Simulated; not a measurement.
Job for the program: R-CCSD(T)/aug-cc-pVDZ on NH3 (SMILES N) with ghost functions.

Input:
```yaml
crystal:
  periodic: [false, false, false]
  atoms:
    - {symbol: N, position_ang: [-0.07332316, -0.09997725, 0.02944916]}
    - {symbol: H, position_ang: [0.71954927, -0.60629838, -0.34933041]}
    - {symbol: H, position_ang: [-0.91135449, -0.58099922, -0.27843413]}
    - {symbol: H, position_ang: [-0.07790056, 0.81735182, -0.40294962]}
basis:
  gaussian:
    orbitals: aug-cc-pVDZ
    ghost_atoms:
      - {symbol: F, position_ang: [1.28535971, 0.47925564, 3.79075320]}
      - {symbol: C, position_ang: [0.06228137, 0.10191875, 3.37484227]}
      - {symbol: F, position_ang: [-0.82740929, 0.99873007, 3.83906074]}
      - {symbol: F, position_ang: [-0.21737499, -1.08793222, 3.93820790]}
      - {symbol: H, position_ang: [0.02154241, 0.03818913, 2.28540764]}
magnetization: {spin_polarized: false}
correlation: {method: ccsd_t, electrons: outside_noble_gas}
scf: {lower_state_search: off}
```

Output:

```
WARN dft: RAYON_NUM_THREADS=1 ignored (pool sized by the plan → 1); use --threads N
Functional definition: HF
these checks for a lower state are left out or cut short: stability, starts, cluster_reference, orbital_swaps, neighbouring_geometries, increment
integrals: 0.35 GiB planned
1076 factors; integrals over basis functions are off by at most 1.0e-3 eV
mean field: 0.25 GiB planned
mean field evaluation 1: about -1527.4523 eV, gradient 3.1e1 eV
mean field evaluation 2: about -1527.4521 eV, gradient 3.1e1 eV
mean field evaluation 4: about -1529.4267 eV, gradient 1.6e0 eV
mean field evaluation 8: about -1529.4385 eV, gradient 6.6e-4 eV
mean field -1529.43846945 eV, -56.2058270617 hartree, gradient 5.5e-7 eV, S^2 0.000000; 0 other end points of the search recorded, 0 dependent functions left out
1 core orbitals not correlated
reference -1529.43846945 eV, -56.2058270617 hartree; 4, 4 occupied and 146, 146 virtual orbitals, 1076 factors
second order -5.44753782 eV of doubles, -0.00000000 eV of singles
coupled cluster: 1.01 GiB planned
cycle   1  -5.70396390 eV  change   -2.6e-1 eV  update   4.4e-2
cycle   2  -5.82974537 eV  change   -1.3e-1 eV  update   1.3e-2
cycle   3  -5.85532059 eV  change   -2.6e-2 eV  update   5.5e-3
cycle   4  -5.85466826 eV  change    6.5e-4 eV  update   1.3e-3
cycle   5  -5.85462271 eV  change    4.6e-5 eV  update   5.2e-4
cycle   6  -5.85464013 eV  change   -1.7e-5 eV  update   1.6e-4
cycle   7  -5.85459458 eV  change    4.6e-5 eV  update   6.6e-5
cycle   8  -5.85458128 eV  change    1.3e-5 eV  update   2.8e-5
cycle   9  -5.85458073 eV  change    5.4e-7 eV  update   1.1e-5
cycle  10  -5.85457928 eV  change    1.5e-6 eV  update   3.7e-6
perturbative correction -0.15156872 eV, -0.0055700476 hartree
Total energy: -1535.44461745 eV, -56.4265489295 hartree
Checks for a lower state left out: stability, starts, cluster_reference, orbital_swaps, neighbouring_geometries, increment
```

The run converged.

Cost: around 12 core-seconds (rough).
